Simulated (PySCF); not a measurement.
# Atomic charges against the basis set

Benzyl fluoride, C7H7F.
Bonds: F1–C2, C2–C3, C3–C4 (aromatic), C4–C5 (aromatic), C5–C6 (aromatic), C6–C7 (aromatic), C7–C8 (aromatic), C3–C8 (aromatic). Hydrogens: H9, H10 on C2; H11 on C4; H12 on C5; H13 on C6; H14 on C7; H15 on C8.

PBE0 throughout (PySCF), one geometry, spherical d and f functions. Isolated species at its PBE0-D3(BJ)/def2-SVP geometry (one conformer only). Atoms taken as equivalent share a column and are averaged. The first 7 of 10 kinds of atom are listed.

Mulliken charges (e):

```tsv
basis	functions	F1	C2	C3	C4/C8	C5/C7	C6	H9/H10
STO-3G	47	-0.109	-0.042	-0.012	-0.089	-0.084	-0.087	+0.084
pcSseg-0	86	-0.385	+0.047	-0.296	-0.164	-0.239	-0.234	+0.239
6-31G	86	-0.339	-0.015	-0.035	-0.165	-0.175	-0.163	+0.179
6-31G*	126	-0.335	+0.008	+0.026	-0.198	-0.171	-0.168	+0.172
cc-pVDZ	147	-0.231	+0.302	-0.203	+0.006	+0.004	-0.004	+0.052
def2-SVP	147	-0.268	+0.338	-0.171	-0.021	-0.017	-0.018	+0.046
pcSseg-1	171	-0.329	+0.330	-0.397	-0.025	-0.086	-0.083	+0.124
aug-cc-pVDZ	247	-0.449	+0.870	+0.715	+0.566	+0.311	+0.404	-0.027
6-311+G(2d,p)	258	-0.264	-0.198	+0.571	-0.375	-0.075	-0.102	+0.165
def2-TZVP	290	-0.226	+0.005	+0.136	-0.216	-0.093	-0.138	+0.113
```

IAO charges (e):

| basis | functions | F1 | C2 | C3 | C4/C8 | C5/C7 | C6 | H9/H10 |
| --- | --- | --- | --- | --- | --- | --- | --- | --- |
| STO-3G | 47 | -0.136 | -0.096 | -0.030 | -0.138 | -0.137 | -0.140 | +0.129 |
| pcSseg-0 | 86 | -0.292 | +0.008 | -0.026 | -0.155 | -0.146 | -0.153 | +0.151 |
| 6-31G | 86 | -0.300 | +0.002 | -0.012 | -0.161 | -0.146 | -0.155 | +0.154 |
| 6-31G* | 126 | -0.307 | +0.042 | -0.014 | -0.155 | -0.141 | -0.150 | +0.141 |
| cc-pVDZ | 147 | -0.310 | +0.040 | -0.012 | -0.159 | -0.143 | -0.153 | +0.144 |
| def2-SVP | 147 | -0.311 | +0.046 | -0.013 | -0.155 | -0.140 | -0.149 | +0.141 |
| pcSseg-1 | 171 | -0.317 | +0.044 | -0.016 | -0.160 | -0.144 | -0.154 | +0.147 |
| aug-cc-pVDZ | 247 | -0.323 | +0.040 | -0.011 | -0.164 | -0.147 | -0.158 | +0.150 |
| 6-311+G(2d,p) | 258 | -0.324 | +0.038 | -0.012 | -0.163 | -0.147 | -0.157 | +0.151 |
| def2-TZVP | 290 | -0.323 | +0.042 | -0.012 | -0.163 | -0.147 | -0.157 | +0.149 |

Some averages cover members that differ in this geometry, most widely: C4/C8, Mulliken in aug-cc-pVDZ +0.386 to +0.746; C4/C8, Mulliken in 6-311+G(2d,p) -0.421 to -0.329; C5/C7, Mulliken in 6-311+G(2d,p) -0.121 to -0.029; C4/C8, Mulliken in pcSseg-1 -0.044 to -0.006 e.

Task: Which scheme is steadiest as the basis changes?

Result: Largest range over the bases for any column: IAO 0.19 e, Mulliken 1.11 e. IAO charges move least and Mulliken charges most, counted in e. Without the minimal STO-3G basis the ranges are IAO 0.04, Mulliken 1.11 e.

Task: How much do the charges still move between the two largest bases, 6-311+G(2d,p) and def2-TZVP?

Result: At most, over all atoms: Mulliken 0.435 e, IAO 0.004 e.

Task: What do the same runs give for the total energy, the frontier levels and the dipole moment?

Result: 
```json
{"basis": "STO-3G", "energy (Eh)": "-365.6712", "HOMO (eV)": "-5.11", "LUMO (eV)": "2.70", "μ (D)": "0.81"}
{"basis": "pcSseg-0", "energy (Eh)": "-369.5502", "HOMO (eV)": "-7.32", "LUMO (eV)": "-0.31", "μ (D)": "1.81"}
{"basis": "6-31G", "energy (Eh)": "-370.2886", "HOMO (eV)": "-7.00", "LUMO (eV)": "0.03", "μ (D)": "1.75"}
{"basis": "6-31G*", "energy (Eh)": "-370.3649", "HOMO (eV)": "-6.90", "LUMO (eV)": "0.03", "μ (D)": "1.42"}
{"basis": "cc-pVDZ", "energy (Eh)": "-370.3977", "HOMO (eV)": "-7.04", "LUMO (eV)": "-0.20", "μ (D)": "1.43"}
{"basis": "def2-SVP", "energy (Eh)": "-370.1058", "HOMO (eV)": "-7.13", "LUMO (eV)": "-0.28", "μ (D)": "1.50"}
{"basis": "pcSseg-1", "energy (Eh)": "-370.3326", "HOMO (eV)": "-7.21", "LUMO (eV)": "-0.41", "μ (D)": "1.58"}
{"basis": "aug-cc-pVDZ", "energy (Eh)": "-370.4192", "HOMO (eV)": "-7.17", "LUMO (eV)": "-0.49", "μ (D)": "1.53"}
{"basis": "6-311+G(2d,p)", "energy (Eh)": "-370.4792", "HOMO (eV)": "-7.17", "LUMO (eV)": "-0.49", "μ (D)": "1.57"}
{"basis": "def2-TZVP", "energy (Eh)": "-370.5117", "HOMO (eV)": "-7.16", "LUMO (eV)": "-0.42", "μ (D)": "1.50"}
```

The dipole is fixed by the density alone, so its range of 1.00 D shows that the density itself changes with the basis, not only its division among atoms.

Time and hardware: 10 timed runs behind this (inputs of 15 atoms) needed 7.7 to 64 s of wall time each (median 18 s), on one thread (processor not recorded). Among them: PBE0/STO-3G NMR shielding, 7.7 s; PBE0/6-31G NMR shielding, 15 s; PBE0/cc-pVDZ NMR shielding, 17 s; PBE0/pcSseg-1 NMR shielding, 20 s; PBE0/aug-cc-pVDZ NMR shielding, 36 s; PBE0/6-311+G(2d,p) NMR shielding, 64 s. This isn't a like-for-like benchmark.
